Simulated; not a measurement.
Rock-salt SrTe

These are PBEsol (PAW) values and carry that method's errors.

Run with plane-wave cutoff 500 eV, 6×6×1 k mesh (along the axes of the cell as run), gaussian smearing 0.02 eV, scalar-relativistic PAW data made under PBE.

Cell: relaxed at this level.

```
Item                                 Result
--------------------------------  ---------
surface energy of the (100) face  0.33 J/m²
ionisation potential of the slab    4.55 eV
```

The slab of 8 atoms is relaxed and unreconstructed.

Spin–orbit coupling is not included.

Cost on a shared machine: around 2.6 core-minutes (rough).
